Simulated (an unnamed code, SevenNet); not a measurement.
For chalcopyrite ZnSnP2, the machine-learned potential SevenNet-0 (trained on PBE and PBE+U data) gives:

| Quantity | Value |
|---|---|
| equilibrium lattice constant a | 5.715 Å |
| lattice parameter c | 11.415 Å |

**Question.** What does r²SCAN+rVV10 in the unnamed code (plane waves, PAW) give for the same quantities?

**Answer.** 
- lattice constant a: 5.630 Å (decreases by 1.5 %)
- lattice parameter c: 11.288 Å (falls by 1.1 %)

Changes are worked out from the printed values.

Unless a cell is named, each level is at its own relaxed cell (SevenNet-0 23.30, r²SCAN+rVV10 22.36 Å³/atom).

Caveats: the relaxation could not lower the start's symmetry, so the cell can be a saddle point above a distorted one (SevenNet-0, r²SCAN+rVV10). The unnamed code's density-functional and Hartree–Fock values are scalar-relativistic unless marked +SOC, with PAW data made under PBE.

The unnamed code is an electronic-structure program.
